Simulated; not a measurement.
Isomers of C$_{5}$H$_{7}$N, relaxed with PBE0-D4/def2-TZVP; electronic energies, one conformer each and not always the lowest. Functionals use def2-TZVPP; CBS adds triple-zeta CCSD(T) − MP2 to the MP2 limit of def2-TZVPP and def2-QZVPP.

Problem. Order them by energy at frozen-core CCSD(T)/CBS, lowest first. (An estimate is asked.)
A. `Cn1cccc1`
B. `CC1=CN=CC1`
C. `C=C1C=NC1C`
D. `Cc1ccc[nH]1`
E. `Cc1cc[nH]c1`

Solution. D (0.0 kJ/mol), E (5.6 kJ/mol), A (30.1 kJ/mol), B (69.5 kJ/mol), C (184.7 kJ/mol).

Problem. How do B2PLYP, MP2/CBS(def2), B3LYP, r2SCAN-D4 place them (kJ/mol, against `Cc1ccc[nH]1`)? (An estimate is asked.)

Solution. The program gave:
```
       isomer  B2PLYP  MP2/CBS(def2)  B3LYP  r2SCAN-D4
`Cc1cc[nH]c1`     5.3            5.3    5.3        5.9
 `C=C1C=NC1C`   193.0          211.9  191.1      202.2
 `CC1=CN=CC1`    76.2           89.3   76.0       80.8
   `Cn1cccc1`    28.5           29.8   28.9       31.1
```

B3LYP here is the variant with VWN-RPA as its local correlation; programs differ in this.

Wall times of runs on species here (13 atoms): PBE0-D4/def2-TZVPP single point (5 runs), 2.2 to 4.7 s each; CCSD(T)/def2-TZVPP single point (5 runs), 2.8 to 5.8 min each. They ran on 4 threads of various Arm Neoverse and Intel Xeon processors. The hosts were shared, so the times are rough. The program was a development build.
